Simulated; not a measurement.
Method: the program with frozen-core CCSD(T)/cc-pVTZ // CAM-B3LYP-D3(BJ)/def2-TZVP.

Input:
```yaml
crystal:
  periodic: [false, false, false]
  atoms:
    - { symbol: Cl, position_ang: [-1.477836, -0.439039, -1.307974] }
    - { symbol: Si, position_ang: [0.000087, 0.000025, -0.000122] }
    - { symbol: Cl, position_ang: [0.031368, 1.993243, 0.337028] }
    - { symbol: Cl, position_ang: [-0.329868, -0.972851, 1.741218] }
    - { symbol: Cl, position_ang: [1.776521, -0.581173, -0.770902] }
basis:
  gaussian: { orbitals: cc-pVTZ }
correlation:
  method: ccsd_t
```

Output:

```
WARN dft: RAYON_NUM_THREADS=2 ignored (pool sized by the plan → 2); use --threads N
Functional definition: HF
1028 factors; integrals over basis functions are off by at most 6.7e-4 eV
mean field evaluation 1: about -57882.8774 eV, gradient 2.4e1 eV
mean field evaluation 2: about -57883.3709 eV, gradient 2.5e1 eV
mean field evaluation 4: about -57885.1674 eV, gradient 2.1e0 eV
mean field evaluation 8: about -57885.2192 eV, gradient 7.9e-2 eV
mean field evaluation 16: about -57885.2193 eV, gradient 1.1e-6 eV
mean field -57885.21929850 eV, -2127.2425732088 hartree, gradient 1.1e-6 eV, S^2 0.000000; 0 other end points of the search recorded, 0 dependent functions left out
25 core orbitals not correlated
reference -57885.21929850 eV, -2127.2425732088 hartree; 16, 16 occupied and 129, 129 virtual orbitals, 1028 factors
second order -23.36817774 eV of doubles, -0.00000000 eV of singles
cycle   1  -24.38800449 eV  change    -1.0e0 eV  update   9.0e-2
cycle   2  -24.85126651 eV  change   -4.6e-1 eV  update   2.4e-2
cycle   3  -24.93835107 eV  change   -8.7e-2 eV  update   1.1e-2
cycle   4  -24.92934205 eV  change    9.0e-3 eV  update   2.3e-3
cycle   5  -24.92845570 eV  change    8.9e-4 eV  update   7.5e-4
cycle   6  -24.92823068 eV  change    2.3e-4 eV  update   2.0e-4
cycle   7  -24.92816378 eV  change    6.7e-5 eV  update   6.5e-5
cycle   8  -24.92818731 eV  change   -2.4e-5 eV  update   1.6e-5
perturbative correction -1.09196874 eV, -0.0401291112 hartree
Total energy: -57911.23945455 eV, -2128.1987963068 hartree
```

Cost: roughly 60 core-seconds.
